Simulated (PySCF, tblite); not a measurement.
# C4H4O: protonation, NMR shifts, electronic excitations, part 2 of 4

tblite 0.8.0 and PySCF 2.14.0. Atoms count from 0. Earlier steps stand in the parts before.

### 12 Single point (C₄H₄O): wB97X-D3(BJ)/def2-TZVP in 1,4-dioxane

Geometry: PBE0-D3(BJ)/def2-SVP.

What the job is given:

```
{"job": {"kind": "sp", "xc": "wB97X", "basis": "def2-TZVP", "d3": "d3bj", "grid": 2, "solvent": "1,4-dioxane"}, "charge": 0, "multiplicity": 1}
C      0.387929     0.922748    -0.246139
C     -0.923496     0.351153    -0.278536
C     -0.782504    -0.928021     0.169601
O      0.506417    -1.180831     0.471557
C      1.210033    -0.059432     0.219050
H      0.678978     1.931643    -0.530623
H     -1.848269     0.829809    -0.593448
H     -1.481315    -1.746575     0.322029
H      2.278093    -0.107678     0.415564
```

The log of the run:

```text
final grid: 77528 points
cycle   1  E = -230.1960309044  dE = -8.064e-05  |g| = 6.148e-03  |ddm| = 4.834e-02
cycle   2  E = -230.1960374548  dE = -6.550e-06  |g| = 5.174e-03  |ddm| = 1.254e-02
cycle   3  E = -230.1960423105  dE = -4.856e-06  |g| = 1.083e-03  |ddm| = 3.177e-03
cycle   4  E = -230.1960426127  dE = -3.022e-07  |g| = 5.184e-04  |ddm| = 1.913e-03
cycle   5  E = -230.1960427007  dE = -8.805e-08  |g| = 5.976e-05  |ddm| = 1.184e-03
cycle   6  E = -230.1960427024  dE = -1.690e-09  |g| = 2.717e-05  |ddm| = 1.352e-04
converged SCF energy = -230.1960427024
```

Wall time 5.5 s (1 thread of Arm Neoverse V1, shared host); peak memory 0.68 GiB.

### 13 Single point (C4H5O+, C1=CC[O+]=C1): wB97X-D3(BJ)/def2-TZVP in 1,4-dioxane

Geometry: PBE0-D3(BJ)/def2-SVP.

What the job is given:

```
{"job": {"kind": "sp", "xc": "wB97X", "basis": "def2-TZVP", "d3": "d3bj", "grid": 2, "solvent": "1,4-dioxane"}, "charge": 1, "multiplicity": 1}
C      0.336751     0.994547    -0.157948
C     -0.868022     0.394372    -0.378795
C     -0.724659    -1.045936    -0.127041
O      0.646634    -1.203332     0.249160
C      1.210737    -0.054060     0.223367
H      0.602014     2.047515    -0.247031
H     -1.799872     0.873072    -0.690630
H     -1.350751    -1.430615     0.699419
H      2.272448    -0.018229     0.491863
H     -0.911715    -1.686423    -1.008903
```

The log of the run:

```text
final grid: 82904 points
cycle   1  E = -230.5742033760  dE = -5.427e-05  |g| = 6.008e-03  |ddm| = 6.900e-02
cycle   2  E = -230.5742037224  dE = -3.464e-07  |g| = 6.792e-03  |ddm| = 1.535e-02
cycle   3  E = -230.5742113872  dE = -7.665e-06  |g| = 6.413e-04  |ddm| = 3.299e-03
cycle   4  E = -230.5742115179  dE = -1.307e-07  |g| = 2.917e-04  |ddm| = 2.253e-03
cycle   5  E = -230.5742115447  dE = -2.680e-08  |g| = 8.305e-05  |ddm| = 6.972e-04
cycle   6  E = -230.5742115474  dE = -2.745e-09  |g| = 3.750e-05  |ddm| = 1.239e-04
converged SCF energy = -230.5742115474
```

Run time: 6.3 s. Hardware: 1 thread of Arm Neoverse V1, shared host; peak memory 0.7 GiB.

### 14 Single point (C₄H₄O): wB97X-D3(BJ)/def2-TZVP in diethylether

Geometry: PBE0-D3(BJ)/def2-SVP.

What the job is given:

```
{"job": {"kind": "sp", "xc": "wB97X", "basis": "def2-TZVP", "d3": "d3bj", "grid": 2, "solvent": "diethylether"}, "charge": 0, "multiplicity": 1}
C      0.387929     0.922748    -0.246139
C     -0.923496     0.351153    -0.278536
C     -0.782504    -0.928021     0.169601
O      0.506417    -1.180831     0.471557
C      1.210033    -0.059432     0.219050
H      0.678978     1.931643    -0.530623
H     -1.848269     0.829809    -0.593448
H     -1.481315    -1.746575     0.322029
H      2.278093    -0.107678     0.415564
```

The log of the run:

```text
final grid: 77528 points
cycle   1  E = -230.1972432139  dE = -1.978e-04  |g| = 9.373e-03  |ddm| = 7.494e-02
cycle   2  E = -230.1972608962  dE = -1.768e-05  |g| = 7.475e-03  |ddm| = 2.062e-02
cycle   3  E = -230.1972711905  dE = -1.029e-05  |g| = 1.701e-03  |ddm| = 4.891e-03
cycle   4  E = -230.1972719838  dE = -7.932e-07  |g| = 8.582e-04  |ddm| = 3.335e-03
cycle   5  E = -230.1972722147  dE = -2.310e-07  |g| = 8.934e-05  |ddm| = 1.898e-03
cycle   6  E = -230.1972722186  dE = -3.893e-09  |g| = 4.192e-05  |ddm| = 2.067e-04
converged SCF energy = -230.1972722186
```

Wall time 5.5 s (1 thread of Arm Neoverse V1, shared host); peak memory 0.68 GiB.

### 15 Single point (C₄H₅O+, C1=CC[O+]=C1): wB97X-D3(BJ)/def2-TZVP in diethylether

Geometry: PBE0-D3(BJ)/def2-SVP.

What the job is given:

```
{"job": {"kind": "sp", "xc": "wB97X", "basis": "def2-TZVP", "d3": "d3bj", "grid": 2, "solvent": "diethylether"}, "charge": 1, "multiplicity": 1}
C      0.336751     0.994547    -0.157948
C     -0.868022     0.394372    -0.378795
C     -0.724659    -1.045936    -0.127041
O      0.646634    -1.203332     0.249160
C      1.210737    -0.054060     0.223367
H      0.602014     2.047515    -0.247031
H     -1.799872     0.873072    -0.690630
H     -1.350751    -1.430615     0.699419
H      2.272448    -0.018229     0.491863
H     -0.911715    -1.686423    -1.008903
```

The log of the run:

```text
final grid: 82904 points
cycle   1  E = -230.5953063365  dE = -1.227e-04  |g| = 8.994e-03  |ddm| = 1.001e-01
cycle   2  E = -230.5953081905  dE = -1.854e-06  |g| = 9.964e-03  |ddm| = 2.271e-02
cycle   3  E = -230.5953246205  dE = -1.643e-05  |g| = 1.009e-03  |ddm| = 4.860e-03
cycle   4  E = -230.5953249701  dE = -3.496e-07  |g| = 4.532e-04  |ddm| = 3.515e-03
cycle   5  E = -230.5953250374  dE = -6.736e-08  |g| = 1.256e-04  |ddm| = 1.021e-03
cycle   6  E = -230.5953250445  dE = -7.052e-09  |g| = 5.825e-05  |ddm| = 1.906e-04
converged SCF energy = -230.5953250445
```

Wall time 6.3 s (1 thread of Arm Neoverse V1, shared host); peak memory 0.7 GiB.

### 16 Optimising the geometry with GFN2-xTB

This step treats C₄H₅O+, `C1=C[O+]=CC1`.

What the job is given:

```
{"job": {"kind": "relax", "xc": "GFN2-xTB", "basis": "xTB"}, "charge": 1, "multiplicity": 1}
C      0.404200     0.916600    -0.251400
C     -0.934200     0.359800    -0.301600
C     -0.765100    -0.935600     0.172800
O      0.503900    -1.166200     0.451000
C      1.206800    -0.063300     0.230400
H      0.668000     1.929900    -0.539400
H     -1.847800     0.835600    -0.604500
H     -1.469900    -1.737600     0.327100
H      2.287100    -0.114500     0.414300
H      0.310400     1.263900     0.759500
```

The log of the run:

```text
step      E/eV     max force
  0    -398.52376    4.982
  1    -398.84124    2.260
  2    -398.97774    1.367
  3    -399.12692    1.133
  4    -399.18044    1.094
  5    -399.23717    0.827
  6    -399.28259    0.561
  7    -399.31221    0.592
  8    -399.33813    0.561
  9    -399.35901    0.516
 10    -399.38131    0.436
 11    -399.40658    0.514
 12    -399.42803    0.450
 13    -399.44459    0.373
 14    -399.45529    0.324
 15    -399.46256    0.227
 16    -399.46855    0.232
 17    -399.47467    0.260
 18    -399.48150    0.317
 19    -399.48806    0.252
 20    -399.49201    0.197
 21    -399.49412    0.122
 22    -399.49547    0.106
 23    -399.49651    0.092
 24    -399.49724    0.066
 25    -399.49774    0.051
 26    -399.49810    0.049
 27    -399.49836    0.040
 28    -399.49854    0.038
 29    -399.49864    0.034
 30    -399.49870    0.018
 31    -399.49873    0.011
 32    -399.49875    0.011
 33    -399.49877    0.011
 34    -399.49878    0.010
 35    -399.49880    0.011
 36    -399.49880    0.007
```

Step by step: (not every step is listed)

```
step  energy from step 0 (eV)  largest force (eV/Å)
   0                   0.0000                4.9825
   1                  -0.3175                2.2602
   2                  -0.4540                1.3667
   3                  -0.6032                1.1325
   4                  -0.6567                1.0942
   5                  -0.7134                0.8274
   6                  -0.7588                0.5606
   7                  -0.7885                0.5921
   8                  -0.8144                0.5608
  10                  -0.8576                0.4361
  12                  -0.9043                0.4501
  14                  -0.9315                0.3239
  16                  -0.9448                0.2320
  18                  -0.9577                0.3170
  20                  -0.9683                0.1970
  22                  -0.9717                0.1059
  24                  -0.9735                0.0661
  26                  -0.9743                0.0489
  28                  -0.9748                0.0382
  30                  -0.9749                0.0184
  31                  -0.9750                0.0114
  32                  -0.9750                0.0112
  33                  -0.9750                0.0114
  34                  -0.9750                0.0103
  35                  -0.9750                0.0112
  36                  -0.9750                0.0068
```

Close pairs (by a distance rule), those that changed most:

```
 bond  before (Å)  after (Å)  change (Å)
C0–C4       1.355      1.461      +0.106
O3–C4       1.326      1.268      -0.058
C2–O3       1.319      1.369      +0.050
C1–C2       1.390      1.345      -0.045
C0–C1       1.450      1.482      +0.031
C0–H9       1.073      1.099      +0.026
C4–H8       1.097      1.081      -0.016
C0–H5       1.086      1.099      +0.013
```

The next job starts from the end point, and lists it.

### 17 Harmonic vibrations with GFN2-xTB

What the job is given:

```
{"job": {"kind": "ir", "xc": "GFN2-xTB", "basis": "xTB"}, "charge": 1, "multiplicity": 1}
C      0.347644     1.010843     0.015538
C     -0.967806     0.348438    -0.147370
C     -0.768534    -0.966904     0.050261
O      0.550513    -1.210655     0.324078
C      1.211386    -0.128548     0.314921
H      0.674070     1.574362    -0.870137
H     -1.890829     0.843593    -0.378002
H     -1.430086    -1.813964     0.032426
H      2.274246    -0.146360     0.513820
H      0.362786     1.777874     0.802701
```

The log of the run:

```text
mode    cm-1     km/mol
  1     330.6     48.39
  2     558.9      2.44
  3     690.4     69.39
  4     767.7      2.95
  5     825.7      3.53
  6     835.3      6.41
  7     844.8      9.07
  8     873.6      3.83
  9     947.9      0.08
 10     967.8     32.38
 11     981.5     50.07
 12    1037.2     22.04
 13    1077.7      3.67
 14    1139.6      6.33
 15    1213.4    157.87
 16    1235.5     93.86
 17    1250.3     25.81
 18    1423.4     79.26
 19    1541.9     31.17
 20    2875.0     73.60
 21    2931.6     80.13
 22    3079.6     72.27
 23    3150.5     46.39
 24    3176.9     26.14
ZPE 201.910  H(298)-E 215.239  G(298)-E 132.096 kJ/mol  S 278.86 J/(mol K)
```

The strongest bands and the atoms that carry them (share of the mass-weighted mode):

```
cm⁻¹  km/mol                               atoms
 690    69.4                    H8 36 %, C0 25 %
 982    50.1           H5 31 %, H9 30 %, H6 12 %
1213   157.9           H5 29 %, H9 29 %, C1 10 %
1236    93.9  C0 23 %, C4 16 %, H8 13 %, H5 13 %
1423    79.3                    C4 54 %, O3 28 %
2875    73.6                    H5 47 %, H9 45 %
2932    80.1                    H9 48 %, H5 46 %
3080    72.3                             H8 92 %
```

### 18 Geometry optimisation at PBE0-D3(BJ)/def2-SVP

This step treats C₄H₅O+, `C1=C[O+]=CC1`.

The job, as its differences from that of step 17:

```diff
@@ -1,2 +1,2 @@
-{"job": {"kind": "ir", "xc": "GFN2-xTB", "basis": "xTB"}, "charge": 1, "multiplicity": 1}
+{"job": {"xc": "PBE0", "basis": "def2-SVP", "d3": "d3bj", "grid": 1, "kind": "geom"}, "charge": 1, "multiplicity": 1}
 C      0.347644     1.010843     0.015538
```

The log of the run:

```text
step   0  E = -229.89778940  max force = 0.024165
step   1  E = -229.90011708  max force = 0.004712
step   2  E = -229.90018197  max force = 0.000368
step   3  E = -229.90018315  max force = 0.000118
optimisation converged
```

It took 11 s on 1 thread of Arm Neoverse V1, shared host.

Step by step:

```
step  energy from step 0 (eV)  largest force component (eV/Å)
   0                   0.0000                          1.2426
   1                  -0.0633                          0.2423
   2                  -0.0651                          0.0189
   3                  -0.0651                          0.0061
```

Close pairs (by a distance rule), those that changed most:

```
 bond  before (Å)  after (Å)  change (Å)
C2–O3       1.369      1.414      +0.045
C1–H6       1.073      1.090      +0.017
C4–H8       1.081      1.096      +0.015
C2–H7       1.075      1.088      +0.013
C0–H9       1.099      1.112      +0.012
C0–H5       1.099      1.112      +0.012
C1–C2       1.345      1.335      -0.010
C0–C1       1.482      1.487      +0.005
```

The next job starts from the end point, and lists it.

```
                         at the end point                value
  point group (found at 0.08 Å tolerance)                   Cs
rotational constants (GHz, main isotopes)  8.891, 8.628, 4.498
```

### 19 Harmonic vibrations (C₄H₅O+, C1=C[O+]=CC1): PBE0-D3(BJ)/def2-SVP

What the job is given:

```
{"job": {"xc": "PBE0", "basis": "def2-SVP", "d3": "d3bj", "grid": 2, "kind": "hessian"}, "charge": 1, "multiplicity": 1}
C      0.344933     1.015570     0.004642
C     -0.978292     0.355682    -0.155467
C     -0.801695    -0.951561     0.051306
O      0.560494    -1.198469     0.338520
C      1.212855    -0.115213     0.316504
H      0.712761     1.558843    -0.892581
H     -1.916955     0.854070    -0.396582
H     -1.429983    -1.839599     0.050751
H      2.288537    -0.159325     0.522725
H      0.394348     1.780922     0.809306
```

The log of the run:

```text
coarse grid: 8536 points
cycle   1  E = -229.8112517325  dE =  1.170e+00  |g| = 4.466e-01  |ddm| = 3.322e+00
cycle   2  E = -229.7288309387  dE =  8.242e-02  |g| = 7.698e-01  |ddm| = 1.007e+00
cycle   3  E = -229.8595684294  dE = -1.307e-01  |g| = 7.360e-02  |ddm| = 6.323e-01
cycle   4  E = -229.8601869576  dE = -6.185e-04  |g| = 4.769e-02  |ddm| = 9.291e-02
cycle   5  E = -229.8607099083  dE = -5.230e-04  |g| = 1.342e-02  |ddm| = 5.363e-02
cycle   6  E = -229.8607542365  dE = -4.433e-05  |g| = 2.758e-03  |ddm| = 1.312e-02
cycle   7  E = -229.8607561567  dE = -1.920e-06  |g| = 3.894e-04  |ddm| = 3.054e-03
final grid: 82904 points
cycle   8  E = -229.9001995176  dE = -9.354e-06  |g| = 9.809e-03  |ddm| = 2.213e-02
cycle   9  E = -229.9001641484  dE =  3.537e-05  |g| = 1.688e-02  |ddm| = 1.718e-02
cycle  10  E = -229.9002180261  dE = -5.388e-05  |g| = 1.691e-03  |ddm| = 1.145e-02
cycle  11  E = -229.9002187330  dE = -7.069e-07  |g| = 2.190e-04  |ddm| = 1.646e-03
cycle  12  E = -229.9002187415  dE = -8.462e-09  |g| = 1.163e-04  |ddm| = 2.728e-04
cycle  13  E = -229.9002187448  dE = -3.349e-09  |g| = 2.369e-05  |ddm| = 1.112e-04
cycle  14  E = -229.9002187449  dE = -1.080e-10  |g| = 1.068e-05  |ddm| = 3.163e-05
cycle  15  E = -229.9002187450  dE = -3.274e-11  |g| = 1.392e-06  |ddm| = 1.247e-05
converged SCF energy = -229.9002187450

mode    cm-1
  1     286.1
  2     552.5
  3     684.6
  4     788.4
  5     845.3
  6     867.4
  7     903.5
  8     947.5
  9     962.6
 10     983.8
 11    1003.5
 12    1122.8
 13    1130.2
 14    1255.8
 15    1266.2
 16    1328.3
 17    1372.1
 18    1573.1
 19    1667.6
 20    3026.4
 21    3056.3
 22    3242.5
 23    3285.1
 24    3323.9
ZPE 212.190  H(298)-E 225.430  G(298)-E 142.234 kJ/mol  S 279.04 J/(mol K)
```

It took 1.7 min on 1 thread of Arm Neoverse V1, shared host; peak memory 1.5 GiB.

Zero-point energy 212.19 kJ/mol (xTB gave 201.91).

### 20 Single point (C₄H₅O+, C1=C[O+]=CC1): wB97X-D3(BJ)/def2-TZVP

Geometry: PBE0-D3(BJ)/def2-SVP.

The job, as its differences from that of step 19:

```diff
@@ -1,2 +1,2 @@
-{"job": {"xc": "PBE0", "basis": "def2-SVP", "d3": "d3bj", "grid": 2, "kind": "hessian"}, "charge": 1, "multiplicity": 1}
+{"job": {"kind": "sp", "xc": "wB97X", "basis": "def2-TZVP", "d3": "d3bj", "grid": 2}, "charge": 1, "multiplicity": 1}
 C      0.344933     1.015570     0.004642
```

The log of the run:

```text
coarse grid: 8536 points
cycle   1  E = -230.4310782182  dE =  1.488e+00  |g| = 5.549e-01  |ddm| = 2.380e+00
cycle   2  E = -230.4545424381  dE = -2.346e-02  |g| = 5.673e-01  |ddm| = 6.845e-01
cycle   3  E = -230.5104281856  dE = -5.589e-02  |g| = 8.461e-02  |ddm| = 2.750e-01
cycle   4  E = -230.5115882850  dE = -1.160e-03  |g| = 4.058e-02  |ddm| = 7.564e-02
cycle   5  E = -230.5119353149  dE = -3.470e-04  |g| = 9.875e-03  |ddm| = 4.280e-02
cycle   6  E = -230.5119626193  dE = -2.730e-05  |g| = 3.262e-03  |ddm| = 1.110e-02
cycle   7  E = -230.5119681053  dE = -5.486e-06  |g| = 1.436e-03  |ddm| = 4.902e-03
final grid: 82904 points
cycle   8  E = -230.5018277893  dE = -3.864e-05  |g| = 5.592e-03  |ddm| = 3.635e-02
cycle   9  E = -230.5018262716  dE =  1.518e-06  |g| = 6.542e-03  |ddm| = 5.335e-03
cycle  10  E = -230.5018329053  dE = -6.634e-06  |g| = 4.814e-04  |ddm| = 2.683e-03
cycle  11  E = -230.5018329579  dE = -5.263e-08  |g| = 2.621e-04  |ddm| = 5.035e-04
cycle  12  E = -230.5018329800  dE = -2.213e-08  |g| = 6.934e-05  |ddm| = 2.148e-04
cycle  13  E = -230.5018329829  dE = -2.912e-09  |g| = 2.741e-05  |ddm| = 1.058e-04
converged SCF energy = -230.5018329829
```

Wall time 8 s (1 thread of Arm Neoverse V1, shared host); peak memory 0.63 GiB.

### 21 Single point (C4H5O+, C1=C[O+]=CC1): wB97X-D3(BJ)/def2-TZVP in 1,4-dioxane

Geometry: PBE0-D3(BJ)/def2-SVP.

The job, as its differences from that of step 20:

```diff
@@ -1,2 +1,2 @@
-{"job": {"kind": "sp", "xc": "wB97X", "basis": "def2-TZVP", "d3": "d3bj", "grid": 2}, "charge": 1, "multiplicity": 1}
+{"job": {"kind": "sp", "xc": "wB97X", "basis": "def2-TZVP", "d3": "d3bj", "grid": 2, "solvent": "1,4-dioxane"}, "charge": 1, "multiplicity": 1}
 C      0.344933     1.015570     0.004642
```

The log of the run:

```text
final grid: 82904 points
cycle   1  E = -230.5555284314  dE = -1.137e-04  |g| = 1.058e-02  |ddm| = 7.009e-02
cycle   2  E = -230.5555293282  dE = -8.968e-07  |g| = 1.160e-02  |ddm| = 1.891e-02
cycle   3  E = -230.5555544063  dE = -2.508e-05  |g| = 1.396e-03  |ddm| = 5.654e-03
cycle   4  E = -230.5555549818  dE = -5.755e-07  |g| = 6.208e-04  |ddm| = 2.356e-03
cycle   5  E = -230.5555551758  dE = -1.940e-07  |g| = 1.742e-04  |ddm| = 1.295e-03
cycle   6  E = -230.5555552020  dE = -2.627e-08  |g| = 6.608e-05  |ddm| = 3.284e-04
cycle   7  E = -230.5555552064  dE = -4.353e-09  |g| = 3.192e-05  |ddm| = 1.491e-04
converged SCF energy = -230.5555552064
```

It took 7.2 s on 1 thread of Arm Neoverse V1, shared host; peak memory 0.7 GiB.

### 22 Single point (C₄H₅O+, C1=C[O+]=CC1): wB97X-D3(BJ)/def2-TZVP in diethylether

Geometry: PBE0-D3(BJ)/def2-SVP.

The job, as its differences from that of step 21:

```diff
@@ -1,2 +1,2 @@
-{"job": {"kind": "sp", "xc": "wB97X", "basis": "def2-TZVP", "d3": "d3bj", "grid": 2, "solvent": "1,4-dioxane"}, "charge": 1, "multiplicity": 1}
+{"job": {"kind": "sp", "xc": "wB97X", "basis": "def2-TZVP", "d3": "d3bj", "grid": 2, "solvent": "diethylether"}, "charge": 1, "multiplicity": 1}
 C      0.344933     1.015570     0.004642
```

The log of the run:

```text
final grid: 82904 points
cycle   1  E = -230.5769111973  dE = -2.657e-04  |g| = 1.550e-02  |ddm| = 1.011e-01
cycle   2  E = -230.5769193768  dE = -8.179e-06  |g| = 1.642e-02  |ddm| = 2.763e-02
cycle   3  E = -230.5769696145  dE = -5.024e-05  |g| = 2.216e-03  |ddm| = 8.131e-03
cycle   4  E = -230.5769712240  dE = -1.610e-06  |g| = 1.013e-03  |ddm| = 3.739e-03
cycle   5  E = -230.5769717453  dE = -5.214e-07  |g| = 2.644e-04  |ddm| = 1.958e-03
cycle   6  E = -230.5769718078  dE = -6.248e-08  |g| = 1.023e-04  |ddm| = 5.141e-04
cycle   7  E = -230.5769718182  dE = -1.035e-08  |g| = 5.016e-05  |ddm| = 2.287e-04
cycle   8  E = -230.5769718197  dE = -1.527e-09  |g| = 9.066e-06  |ddm| = 9.278e-05
converged SCF energy = -230.5769718197
```

Run time: 7.9 s. Hardware: 1 thread of Arm Neoverse V1, shared host; peak memory 0.7 GiB.

[end of part 2 of 4]
